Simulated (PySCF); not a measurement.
Bonds (- single, = double, # triple, : aromatic): C1#C2 1.217 Å, C2-C3 1.370 Å, C3#C4 1.218 Å, C4-Cl5 1.629 Å. C1 carries H6.

Geometry: PBE0-D3(BJ)/def2-SVP; GIAO absolute shieldings from PySCF, gas phase, non-relativistic, averaged over equivalent atoms.

At PBE0/pcSseg-1 (97 basis functions, of the order of 11 core-seconds):
```json
{"atoms": "C2", "σ (ppm)": "112.2"}
{"atoms": "C1", "σ (ppm)": "116.2"}
{"atoms": "C4", "σ (ppm)": "121.2"}
{"atoms": "C3", "σ (ppm)": "124.0"}
{"atoms": "Cl5", "σ (ppm)": "850.6"}
{"atoms": "H6", "σ (ppm)": "29.75"}
```

**Question.** Predict the values at HF/pcSseg-2 on the same geometry.

**Answer.** 
| atoms | σ at HF/pcSseg-2 | change |
| --- | --- | --- |
| C2 | 119.3 | +7.1 |
| C1 | 120.4 | +4.2 |
| C4 | 122.3 | +1.1 |
| C3 | 131.4 | +7.4 |
| Cl5 | 885.1 | +34.5 |
| H6 | 29.82 | +0.07 |

The largest change is at Cl5 (chlorine bonded to C). Cost: 201 basis functions, about 12 core-seconds. The order of the carbon signals is the same at both levels.

Carbons that carry Cl, above all several Cl atoms, come out too deshielded, partly because spin–orbit coupling is missing.
